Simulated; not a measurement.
A nudged elastic band was laid between two geometries of BClH2O + H2 (7 atoms, charge 0, multiplicity 1).

Level of theory: RKS PBE0-D4/def2-SVP.

* movable images: 5
* climbing image: yes
* spring: 5.0 eV/Å²
* optimiser: quadratic models (default)
* start path: through a guess of the saddle point
* force threshold: 0.05 eV/Å
* iteration limit: 60
* end points: relaxed

Initial state:

```xyz
7
Properties=species:S:1:pos:R:3
B -0.043 -0.539 0.138
O -0.052 -0.831 1.443
H -0.932 -0.796 1.840
H 0.998 -0.540 -0.462
Cl -1.545 -0.160 -0.721
H -0.370 2.558 0.648
H 0.115 2.569 1.234
```

Final state:

```xyz
7
Properties=species:S:1:pos:R:3
B 0.026 0.405 -0.039
O -0.091 0.299 1.603
H -0.507 -0.556 1.798
H 0.795 -0.486 -0.318
Cl -1.703 0.085 -0.596
H 0.386 1.547 -0.213
H -0.735 0.967 1.886
```

(1) What changes between the two ends?

(2) What energy profile does the band end with?

(3) What is the geometry of the highest image?

Answers

(1) Bonds broken: H6–H7. Bonds formed: B1–H6, O2–H7. BClH2O + H2 becomes BClH4O.

(2) The run converged. The highest image is number 3 of 0 to 6, 1.71 eV above the first end and 1.04 eV above the last; the last end lies 0.67 eV above the first. Neighbouring images differ by up to 1.3 eV, so the band resolves the path poorly. A vibrational analysis at the climbing image gives one clearly imaginary mode, 1369i cm⁻¹: a first-order saddle point. The orbitals stay closed-shell, which can raise the energy where a bond breaks towards radicals; this wasn't checked here.

| image | path coordinate (Å) | energy (eV) | H6–H7 (Å) | B1–H6 (Å) | O2–H7 (Å) |
| --- | --- | --- | --- | --- | --- |
| 0 | 0.00 | 0.00 | 0.76 | 3.16 | 3.41 |
| 1 | 0.78 | 0.03 | 0.76 | 2.72 | 2.66 |
| 2 | 1.57 | 0.39 | 0.76 | 2.05 | 2.03 |
| 3 | 2.35 | 1.71 | 1.03 | 1.36 | 1.27 |
| 4 | 2.96 | 0.90 | 1.73 | 1.23 | 0.97 |
| 5 | 3.58 | 0.69 | 2.28 | 1.21 | 0.97 |
| 6 | 4.20 | 0.67 | 2.45 | 1.21 | 0.97 |

(3) 
```xyz
7
Properties=species:S:1:pos:R:3:forces:R:3
B -0.062 0.236 0.129 0.02 0.02 0.01
O -0.062 -0.125 1.629 -0.02 -0.01 0.00
H -0.973 -0.330 1.885 0.01 -0.01 0.01
H 0.961 -0.051 -0.432 0.00 0.00 0.00
Cl -1.621 -0.138 -0.684 -0.01 0.00 -0.01
H -0.014 1.582 0.344 0.00 -0.03 0.02
H -0.057 1.089 1.249 0.00 0.03 -0.03
```

Time of the run: 97 s on 1 thread of AMD EPYC 7R43 64-Core Processor (Zen 3), on a shared host, peak memory 0.14 GiB.
